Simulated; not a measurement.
Job for the program: R-wB97M-V/def2-TZVPPD on C2H4 (SMILES C=C). Files ending in .json are basis or fitting sets from the Basis Set Exchange.

Input:
```yaml
crystal:
  periodic: [false, false, false]
  atoms:
    - {symbol: C, position_ang: [0.72255759, 0.10536951, 0.54328835]}
    - {symbol: C, position_ang: [-0.56149168, -0.21801594, 0.49865039]}
    - {symbol: H, position_ang: [1.31211242, 0.21835379, -0.35854265]}
    - {symbol: H, position_ang: [1.23772250, 0.27087242, 1.48170338]}
    - {symbol: H, position_ang: [-1.15372802, -0.33155841, 1.39853380]}
    - {symbol: H, position_ang: [-1.07401047, -0.38261182, -0.44149369]}
basis:
  gaussian:
    orbitals: def2-TZVPPD.json
hamiltonian:
  xc: {name: wB97M-V}
scf: {lower_state_search: off}
```

Output:

```
WARN dft: RAYON_NUM_THREADS=2 ignored (pool sized by the plan → 2); use --threads N
Functional definition: wB97M-V
these checks for a lower state are left out or cut short: stability, starts, cluster_reference, orbital_swaps, neighbouring_geometries, increment
integrals: 0.04 GiB planned
584 factors; their error is unknown
integrals: 0.07 GiB planned
198 factors; integrals over basis functions are off by at most 2.1e-5 eV
mean field: 0.54 GiB planned
mean field evaluation 1: about -2135.3532 eV, gradient 3.4e1 eV
mean field evaluation 2: about -2136.7656 eV, gradient 2.3e1 eV
mean field evaluation 4: about -2137.9597 eV, gradient 1.1e-1 eV
mean field evaluation 8: about -2137.9505 eV, gradient 5.3e-2 eV
mean field evaluation 16: about -2137.9505 eV, gradient 1.4e-6 eV
mean field -2137.95051445 eV, -78.5682322512 hartree, gradient 1.4e-6 eV, S^2 0.000000; 0 other end points of the search recorded, 0 dependent functions left out
reference -2137.95055313 eV, -78.5682336725 hartree; 8, 8 occupied and 134, 134 virtual orbitals, 584 factors
Total energy: -2137.95055313 eV, -78.5682336725 hartree
Checks for a lower state left out: stability, starts, cluster_reference, orbital_swaps, neighbouring_geometries, increment
```

Self-consistency was reached.

Cost: very roughly 2.0 core-seconds.
